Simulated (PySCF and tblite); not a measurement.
The numbers below are computed, except where a source is named.
## Conformers and averaged properties: C₅H₁₁N, numbered as in [CH3:1][CH2:2]/[CH:3]=[N:4]/[CH2:5][CH3:6]

Level: B3LYP-D3(BJ)/def2-SVP (IEF-PCM, acetonitrile)//GFN2-xTB, thermal terms from GFN2-xTB, symmetry numbers and mirror pairs counted. Conformers within 2.5 kcal/mol (GFN2-xTB free energy) were kept, 5 at most. GIAO shieldings: KT2/pcSseg-1 (IEF-PCM, acetonitrile). Couplings: B3LYP/6-31G* with pcJ-1 on H (gas phase; spin-dipole term only for pairs with B, N, F, Si or P). Couplings are for ¹H. H–H couplings come out 0.1 to 0.9 Hz lower than with pcJ-1 on all atoms. Shifts are against TMS (¹H), TMS (¹³C) at the same level. Run with PySCF (density fitting) and tblite.

Torsions listed: C1–C2–C3–N4, C3–N4–C5–C6. Of a mirror pair one member is shown.

```tsv
conformer	shape	symmetry	E(GFN2) kcal/mol	E(DFT) kcal/mol	G(298.15 K) kcal/mol	weight %	dipole D
1	-1°, -121°	C1 (pair)	0.10	0.00	0.00	80.6	1.72
2	-124°, -121°	C1 (pair)	0.00	0.77	0.84	19.4	1.74
```

Weights (%) against temperature:

```csv
T (K),1,2,S(mix) cal/mol/K
250,84.7,15.3,2.23
298.15,80.6,19.4,2.35
350,77.0,23.0,2.45
```

Averaged shifts at 298.15 K. ¹H: 8.12 (H3, 1H), 3.74 (H5, 2H), 2.40 (H2, 2H), 1.26 (H6, 3H), 1.05 (H1, 3H) ppm. ¹³C: 159.4 (C3), 61.5 (C5), 35.8 (C2), 20.5 (C6), 11.8 (C1) ppm.

Averaged couplings (Hz): ²J(H1,H1) -13.6, ³J(H1,H2) 7.2, ²J(H2,H2) -19.0, ³J(H2,H3) 3.1, ²J(H5,H5) -10.5, ³J(H5,H6) 7.2, ²J(H6,H6) -13.5.

Coordinates of conformer 1 (Å):

```xyz
17

C    -2.268    0.614   -0.676
C    -1.956   -0.483    0.331
C    -0.498   -0.780    0.435
N     0.357   -0.184   -0.259
C     1.750   -0.485   -0.126
C     2.510    0.778    0.269
H    -1.917    0.324   -1.662
H    -1.759    1.531   -0.396
H    -3.338    0.799   -0.719
H    -2.316   -0.200    1.326
H    -2.473   -1.409    0.059
H    -0.231   -1.568    1.163
H     1.938   -1.289    0.608
H     2.099   -0.821   -1.108
H     3.579    0.583    0.287
H     2.303    1.569   -0.447
H     2.196    1.113    1.255
```

Coordinates of conformer 2 (Å):

```xyz
17

C     2.618    0.683   -0.189
C     1.797   -0.281    0.665
C     0.492   -0.595    0.015
N    -0.597   -0.408    0.605
C    -1.841   -0.702   -0.040
C    -2.697    0.561   -0.099
H     2.087    1.625   -0.311
H     2.801    0.262   -1.176
H     3.576    0.885    0.283
H     2.355   -1.214    0.790
H     1.607    0.145    1.650
H     0.554   -0.996   -1.011
H    -1.701   -1.114   -1.055
H    -2.350   -1.452    0.574
H    -2.814    0.971    0.901
H    -2.218    1.310   -0.726
H    -3.677    0.332   -0.509
```

Shifts are unscaled: against experiment ¹³C can be off by 15 ppm or more and ¹H by 0.8 ppm.

Search and properties took 93 s on 1 thread of Arm Neoverse V1, on a host shared with other jobs (rough), launched as `OMP_NUM_THREADS=1 python ens_run.py task.json out`.
